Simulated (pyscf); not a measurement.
Structures and frequencies: ωB97X-D3(BJ)/def2-SVP in PySCF.

### Question
For H₂B–CH₃ + H₂ → BH₃ + CH₄, a four-centre exchange (singlet surface; B–C, H–H broken, B–H, C–H formed), PBE/def2-TZVP gives ΔE‡ = 0.29 eV and ΔE = -0.09 eV (zero: the separated reactants). In which direction and how far do r²SCAN/def2-TZVP, PBE0-D3(BJ)/def2-TZVP, ωB97M-D3(BJ)/def2-TZVP move these?

### Answer
r²SCAN: ΔE‡ = 0.42 eV, ΔE = -0.10 eV; PBE0-D3(BJ): ΔE‡ = 0.38 eV, ΔE = -0.12 eV; ωB97M-D3(BJ): ΔE‡ = 0.61 eV, ΔE = -0.15 eV. PBE's barrier lies under all of them, by 0.09 to 0.32 eV. Its reaction energy is slightly less negative than theirs, by at most 0.06 eV. Low barriers are usual for a GGA, whose delocalisation error favours stretched bonds. At the saddle there is also a short B–H contact that neither side keeps. The same reactants can more easily swap a hydrogen atom between boron and H₂, which gives H₂B–CH₃ + H₂ back (barrier +0.27 eV at ωB97M-D3(BJ)/def2-TZVP, against +0.61 eV here). This is the saddle that the search found; another between the same sides may lie lower.
